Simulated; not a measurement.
# RPA@PBE0/6-311+G(d,p) run of BH5N2 (SMILES NBN)

Aim: the vertical singlet–triplet gap of BH5N2 at RPA@PBE0/6-311+G**, from 2 runs. 

Program for the calculation: unnamed code.

### 1 The structure to begin with

BH5N2 has 8 atoms, charge 0, and is taken as a singlet. As SMILES, `NBN`. Geometry: relaxed at PBE0-D4/def2-TZVP.

Bond lengths: N1–B2 1.409 Å, B2–N3 1.409 Å, N1–H4 1.005 Å, N1–H5 1.002 Å, B2–H6 1.200 Å, N3–H7 1.003 Å, N3–H8 1.005 Å. Angles: N1–B2–N3 122.9°, N1–B2–H6 118.5°, N3–B2–H6 118.5°, B2–N1–H4 124.5°, B2–N1–H5 121.9°, B2–N3–H7 121.9°, B2–N3–H8 124.5°, H4–N1–H5 113.6°, H7–N3–H8 113.6°.

### 2 The energy at RPA@PBE0/6-311+G(d,p)

The input, in.yaml:

```yaml
basis:
  gaussian:
    orbitals: 6-311+G_st__st_.json
crystal:
  periodic: [false, false, false]
  atoms:
    - {symbol: "N", position_ang: [-0.971000, 0.516500, -0.581100]}
    - {symbol: B, position_ang: [0.194200, 0.386600, 0.200500]}
    - {symbol: N, position_ang: [0.848200, -0.845200, 0.401400]}
    - {symbol: H, position_ang: [-1.426800, -0.244500, -1.053400]}
    - {symbol: H, position_ang: [-1.423900, 1.400900, -0.713700]}
    - {symbol: H, position_ang: [0.649700, 1.368600, 0.718000]}
    - {symbol: H, position_ang: [1.676700, -0.919800, 0.960900]}
    - {symbol: H, position_ang: [0.545000, -1.720300, 0.011600]}
magnetization:
  spin_polarized: false
  initial_magnetization: 0
hamiltonian:
  xc: {name: PBE0}
correlation:
  method: rpa
  frozen_orbitals: {B: 1, H: 0, "N": 1}
accuracy: high
```

The basis set 6-311+G** is read from a file made from the Basis Set Exchange's data (not shown).

Started as:

```bash
$ dft run in.yaml --threads 1 --pin off --max-ram 3480MiB --events-out events.jsonl --progress --plain --runs-dir runs
```

Standard output:

```text
Warning: RAYON_NUM_THREADS=1 ignored (pool sized by the plan → 1); use --threads N
Functional definition: PBE0
  name "PBE0"
  parameter a = 0.25
  parameter kappa = 0.804
  parameter beta = 0.06672455060314922
  exchange = (1 - a)*pbe_x(kappa = kappa, mu = beta*pi^2/3) + a*exact_x
  correlation = pbe_c(beta = beta)
1919 factors; integrals over basis functions are off by at most 3.4e-9 eV
mean field evaluation 1: about -3725.7959 eV, gradient 7.6e1 eV
mean field evaluation 2: about -3725.7922 eV, gradient 7.6e1 eV
mean field evaluation 4: about -3736.6592 eV, gradient 6.1e0 eV
mean field evaluation 8: about -3736.7443 eV, gradient 3.2e-1 eV
mean field evaluation 16: about -3736.7446 eV, gradient 4.0e-6 eV
mean field -3736.74458807 eV, -137.3228307551 hartree, gradient 5.5e-8 eV, S^2 0.000000; 0 other end points of the search recorded, 0 dependent functions left out
3 core orbitals not correlated: weight in the atoms' cores, before any rotation towards them, 1.000 or more for the frozen orbitals, at most 0.000 for the correlated occupied ones
reference -3717.30638210 eV, -136.6084898616 hartree; 9, 9 occupied and 84, 84 virtual orbitals, 1919 factors
Total energy: -3735.74228199 eV, -137.2859966861 hartree
```

It took 5.4 s on 1 thread of Intel Xeon 6975P-C (Granite Rapids), shared host; peak memory 0.36 GiB.

### 3 The triplet

The input, job.yaml:

```yaml
crystal:
  periodic: [false, false, false]
  atoms:
    - {symbol: N, position_ang: [-0.971000, 0.516500, -0.581100]}
    - {symbol: B, position_ang: [0.194200, 0.386600, 0.200500]}
    - {symbol: "N", position_ang: [0.848200, -0.845200, 0.401400]}
    - {symbol: H, position_ang: [-1.426800, -0.244500, -1.053400]}
    - {symbol: H, position_ang: [-1.423900, 1.400900, -0.713700]}
    - {symbol: H, position_ang: [0.649700, 1.368600, 0.718000]}
    - {symbol: H, position_ang: [1.676700, -0.919800, 0.960900]}
    - {symbol: H, position_ang: [0.545000, -1.720300, 0.011600]}
basis:
  gaussian: {orbitals: 6-311+G_st__st_.json}
total_charge: 0
magnetization: {spin_polarized: true, initial_magnetization: 2}
hamiltonian: {xc: {name: PBE0}}
correlation: {method: rpa, frozen_orbitals: {B: 1, H: 0, "N": 1}}
accuracy: high
```

The basis set 6-311+G** is read from a file made from the Basis Set Exchange's data (not shown).

Started as:

```bash
$ dft run job.yaml --threads 1 --pin off --max-ram 3480MiB --events-out events.jsonl --progress --plain --runs-dir runs
```

Standard output, shortened:

```text
Warning: RAYON_NUM_THREADS=1 ignored (pool sized by the plan → 1); use --threads N
[... 2 set-up lines as earlier in the session ...]
[...]
1919 factors; integrals over basis functions are off by at most 3.4e-9 eV
[...]
mean field -3731.04159060 eV, -137.1132494636 hartree, gradient 6.4e-8 eV, S^2 2.029393; 8 other end points of the search recorded, 0 dependent functions left out
3 core orbitals not correlated: weight in the atoms' cores, before any rotation towards them, 1.000 or more for the frozen orbitals, at most 0.000 for the correlated occupied ones
reference -3711.59093812 eV, -136.3984511694 hartree; 10, 8 occupied and 83, 85 virtual orbitals, 1919 factors
Total energy: -3730.10801148 eV, -137.0789410640 hartree
```

Run time: 24 s. Hardware: 1 thread of Intel Xeon 6975P-C (Granite Rapids), shared host; peak memory 0.47 GiB.

### 4 What came out

At RPA@PBE0/6-311+G**, 3 core orbitals frozen:

| quantity | value |
| --- | --- |
| singlet: total energy | -137.28600 Eh |
| singlet: RPA correlation energy (valence) | -677.5 mEh |
| triplet: total energy | -137.07894 Eh |
| triplet: RPA correlation energy (valence) | -680.5 mEh |
| triplet: ⟨S²⟩ | 2.029 |
| vertical energy of the triplet above the singlet | 5.634 eV |

In words: At this shape the triplet lies 5.63 eV (544 kJ/mol) above the singlet.
